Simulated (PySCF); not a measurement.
**CH4O (methanol): CCSD(T)/def2-TZVP**

What is the energy change on altering one bond length of CH4O (methanol) at CCSD(T)/def2-TZVP? The job is set up through a Python script.

Program for the calculation: PySCF 2.14.0.

1 further run of the same task is left out (set aside as unsound or not needed).

## (1) Starting point

CH4O has 6 atoms, charge 0, and is taken as a singlet. SMILES: `CO`. The shape is that of a PBE0-D4/def2-TZVP optimisation.

Bond lengths: C1–O2 1.409 Å, C1–H3 1.090 Å, C1–H4 1.097 Å, C1–H5 1.097 Å, O2–H6 0.959 Å. Angles: C1–O2–H6 108.5°, O2–C1–H3 107.0°, O2–C1–H4 112.4°, O2–C1–H5 112.4°, H3–C1–H4 108.1°, H3–C1–H5 108.1°, H4–C1–H5 108.6°.

## (2) A single-point energy at CCSD(T)/def2-TZVP

File job.py:

```python
from pyscf import gto, scf, cc

molecule = gto.M(
    atom=[
    ('C', (-0.088400, -0.207400, -0.275700)),
    ('O', (-0.165000, 0.316500, 1.030100)),
    ('H', (-0.864700, -0.968400, -0.360900)),
    ('H', (0.878800, -0.683600, -0.479200)),
    ('H', (-0.272700, 0.554400, -1.043400)),
    ('H', (0.512100, 0.988500, 1.129100)),
],
    verbose=3,
    max_memory=1860,
    spin=0,
    basis='def2-tzvp',
)

hf = scf.RHF(molecule)
hf.conv_tol = 1e-10
hf.kernel()
if not hf.converged:
    hf = hf.newton().run(hf.mo_coeff, hf.mo_occ)

mycc = cc.CCSD(hf, frozen=2)
mycc.kernel()
e_t = mycc.ccsd_t()
e_final = mycc.e_tot + e_t
print('Final energy', e_final)
```

The run is started by

```sh
$ OMP_NUM_THREADS=1 python job.py
```

The program printed:

```text
converged SCF energy = -115.092384756722
E(CCSD) = -115.5279822869508  E_corr = -0.4355975302290191
CCSD(T) correction = -0.0138469859512688
Final energy -115.54182927290209
```

Wall time 17 s (1 thread of Intel Xeon at 2.70GHz, shared host); peak memory 0.4 GiB.

## (3) The distorted shape at the same level

File input.py:

```python
from pyscf import gto, scf, cc

system = gto.Mole()
system.atom = [
    ('C', (-0.291520, -0.408990, -0.305399)),
    ('O', (-0.368120, 0.114910, 1.000401)),
    ('H', (-1.067820, -1.169990, -0.390599)),
    ('H', (0.675680, -0.885190, -0.508899)),
    ('H', (-0.475820, 0.352810, -1.073099)),
    ('H', (0.512100, 0.988500, 1.129100)),
]
system.charge = 0
system.basis = 'def2-tzvp'
system.max_memory = 1860
system.verbose = 4
system.build()

myscf = scf.RHF(system)
myscf.conv_tol = 1e-10
myscf.kernel()
if not myscf.converged:
    myscf = myscf.newton().run(myscf.mo_coeff, myscf.mo_occ)

mycc = cc.CCSD(myscf, frozen=2)
mycc.kernel()
e_t = mycc.ccsd_t()
e_final = mycc.e_tot + e_t
print(f'total energy: {e_final:.8f} hartree')
```

The run is started by

```sh
$ OMP_NUM_THREADS=1 python input.py
```

The program printed:

```text
PySCF version 2.14.0

[INPUT] num. atoms = 6
[INPUT] num. electrons = 18
[INPUT] charge = 0
[INPUT] spin (= nelec alpha-beta = 2S) = 0
[INPUT] symmetry False subgroup None
[INPUT] Mole.unit = angstrom
[INPUT] Symbol           X                Y                Z      unit          X                Y                Z       unit  Magmom
[INPUT]  1 C     -0.291520000000  -0.408990000000  -0.305399000000 AA   -0.550892959833  -0.772879087686  -0.577120468716 Bohr   0.0
[INPUT]  2 O     -0.368120000000   0.114910000000   1.000401000000 AA   -0.695645980975   0.217148428974   1.890483904741 Bohr   0.0
[INPUT]  3 H     -1.067820000000  -1.169990000000  -0.390599000000 AA   -2.017887350333  -2.210960668480  -0.738125134529 Bohr   0.0
[INPUT]  4 H      0.675680000000  -0.885190000000  -0.508899000000 AA    1.276850147846  -1.672766668204  -0.961679735065 Bohr   0.0
[INPUT]  5 H     -0.475820000000   0.352810000000  -1.073099000000 AA   -0.899169484591   0.666714274008  -2.027863214545 Bohr   0.0
[INPUT]  6 H      0.512100000000   0.988500000000   1.129100000000 AA    0.967728748390   1.867994274133   2.133689767246 Bohr   0.0

nuclear repulsion = 39.2323084842385
number of shells = 38
number of NR pGTOs = 124
number of NR cGTOs = 86
basis = def2-tzvp
ecp = {}

******** <class 'pyscf.scf.hf.RHF'> ********
method = RHF
initial guess = minao
damping factor = 0
level_shift factor = 0
DIIS = <class 'pyscf.scf.diis.CDIIS'>
diis_start_cycle = 1
diis_space = 8
diis_damp = 0
SCF conv_tol = 1e-10
SCF conv_tol_grad = None
SCF max_cycles = 50
direct_scf = True
direct_scf_tol = 1e-13
Set gradient conv threshold to 1e-05
Initial guess from minao.
init E= -114.862909286716
  HOMO = -0.343735637464444  LUMO = 0.0160188044824423  gap/eV = 9.78942
cycle= 1 E= -114.979053214656  delta_E= -0.116  |g|= 0.496  |ddm|= 1.45
  HOMO = -0.369456455026995  LUMO = 0.093793571541422  gap/eV = 12.60568
cycle= 2 E= -115.016410781941  delta_E= -0.0374  |g|= 0.343  |ddm|= 0.398
  HOMO = -0.445746176921155  LUMO = 0.090950286539762  gap/eV = 14.60425
cycle= 3 E= -115.036140864873  delta_E= -0.0197  |g|= 0.0438  |ddm|= 0.164
  HOMO = -0.439560384213475  LUMO = 0.102707160480705  gap/eV = 14.75585
cycle= 4 E= -115.036895368222  delta_E= -0.000755  |g|= 0.0144  |ddm|= 0.0372
  HOMO = -0.444342987801896  LUMO = 0.103470196985626  gap/eV = 14.90676
cycle= 5 E= -115.03698758086  delta_E= -9.22e-05  |g|= 0.00428  |ddm|= 0.0157
  HOMO = -0.444389242053948  LUMO = 0.104012928128238  gap/eV = 14.92278
cycle= 6 E= -115.037000104911  delta_E= -1.25e-05  |g|= 0.00158  |ddm|= 0.00624
  HOMO = -0.444855513480462  LUMO = 0.104219101153536  gap/eV = 14.94108
cycle= 7 E= -115.037001543537  delta_E= -1.44e-06  |g|= 0.000356  |ddm|= 0.00244
  HOMO = -0.444945601487589  LUMO = 0.104247603951418  gap/eV = 14.94431
cycle= 8 E= -115.037001638752  delta_E= -9.52e-08  |g|= 8.03e-05  |ddm|= 0.000698
  HOMO = -0.444942766093693  LUMO = 0.104255777092082  gap/eV = 14.94445
cycle= 9 E= -115.037001644388  delta_E= -5.64e-09  |g|= 2.43e-05  |ddm|= 0.000145
  HOMO = -0.444942284666087  LUMO = 0.104255048606447  gap/eV = 14.94442
cycle= 10 E= -115.037001644951  delta_E= -5.64e-10  |g|= 4.55e-06  |ddm|= 4.67e-05
  HOMO = -0.44494255061274  LUMO = 0.104255358991793  gap/eV = 14.94444
cycle= 11 E= -115.037001644968  delta_E= -1.68e-11  |g|= 9.45e-07  |ddm|= 8.89e-06
  HOMO = -0.444942542202998  LUMO = 0.104255320893841  gap/eV = 14.94444
Extra cycle  E= -115.037001644968  delta_E= -1.99e-13  |g|= 4.83e-07  |ddm|= 1.14e-06
converged SCF energy = -115.037001644968

******** <class 'pyscf.cc.ccsd.CCSD'> ********
CC2 = 0
CCSD nocc = 7, nmo = 84
frozen orbitals 2
max_cycle = 50
direct = 0
conv_tol = 1e-07
conv_tol_normt = 1e-05
diis_space = 6
diis_start_cycle = 0
diis_start_energy_diff = 1e+09
Init t2, MP2 energy = -115.464914656864  E_corr(MP2) -0.427913011895871
Init E_corr(CCSD) = -0.427913011895946
cycle = 1  E_corr(CCSD) = -0.433694964019646  dE = -0.00578195212  norm(t1,t2) = 0.0457848
cycle = 2  E_corr(CCSD) = -0.445297022561789  dE = -0.0116020585  norm(t1,t2) = 0.0157934
cycle = 3  E_corr(CCSD) = -0.446410217973839  dE = -0.00111319541  norm(t1,t2) = 0.00654583
cycle = 4  E_corr(CCSD) = -0.447798829311639  dE = -0.00138861134  norm(t1,t2) = 0.00279251
cycle = 5  E_corr(CCSD) = -0.447880170640927  dE = -8.13413293e-05  norm(t1,t2) = 0.000787326
cycle = 6  E_corr(CCSD) = -0.447786239060378  dE = 9.39315805e-05  norm(t1,t2) = 0.00033056
cycle = 7  E_corr(CCSD) = -0.447792499274639  dE = -6.26021426e-06  norm(t1,t2) = 0.000125721
cycle = 8  E_corr(CCSD) = -0.447798980050095  dE = -6.48077546e-06  norm(t1,t2) = 4.10197e-05
cycle = 9  E_corr(CCSD) = -0.447795646646026  dE = 3.33340407e-06  norm(t1,t2) = 1.26846e-05
cycle = 10  E_corr(CCSD) = -0.447795837669579  dE = -1.91023553e-07  norm(t1,t2) = 3.67245e-06
cycle = 11  E_corr(CCSD) = -0.447795712269968  dE = 1.25399612e-07  norm(t1,t2) = 9.84348e-07
cycle = 12  E_corr(CCSD) = -0.447795720045806  dE = -7.77583842e-09  norm(t1,t2) = 3.883e-07
CCSD converged
E(CCSD) = -115.4847973650143  E_corr = -0.447795720045806
CCSD(T) correction = -0.0155583301044381
total energy: -115.50035570 hartree
```

Wall time 20 s (1 thread of Intel Xeon at 2.70GHz, shared host); peak memory 0.4 GiB.

## (4) Outcome

Level: CCSD(T)/def2-TZVP, 2 core orbitals frozen.

```
                                                         quantity          value
                                        first shape: total energy  -115.54183 Eh
                first shape: dipole moment (Hartree–Fock density)         1.81 D
                 first shape: HOMO energy (Hartree–Fock orbitals)      -12.23 eV
                 first shape: LUMO energy (Hartree–Fock orbitals)        3.74 eV
               first shape: HOMO–LUMO gap (Hartree–Fock orbitals)       15.97 eV
         first shape: correlation energy (2 core orbitals frozen)     -449.4 mEh
                                      first shape: (T) correction     -13.85 mEh
                                       first shape: T1 diagnostic          0.009
                                    distorted shape: total energy  -115.50036 Eh
            distorted shape: dipole moment (Hartree–Fock density)         1.92 D
             distorted shape: HOMO energy (Hartree–Fock orbitals)      -12.11 eV
             distorted shape: LUMO energy (Hartree–Fock orbitals)        2.84 eV
           distorted shape: HOMO–LUMO gap (Hartree–Fock orbitals)       14.94 eV
     distorted shape: correlation energy (2 core orbitals frozen)     -463.4 mEh
                                  distorted shape: (T) correction     -15.56 mEh
                                   distorted shape: T1 diagnostic          0.011
energy change with the O2–H6 bond stretched from 0.959 to 1.247 Å       1.129 eV
```

In words: With the O2–H6 bond stretched from 0.959 to 1.247 Å the energy rises by 1.13 eV (109 kJ/mol). The first shape isn't relaxed at this level, so the change isn't measured from a minimum. The triples (first shape) make up 3.1 % of the correlation energy. The triples (distorted shape) make up 3.4 % of the correlation energy.
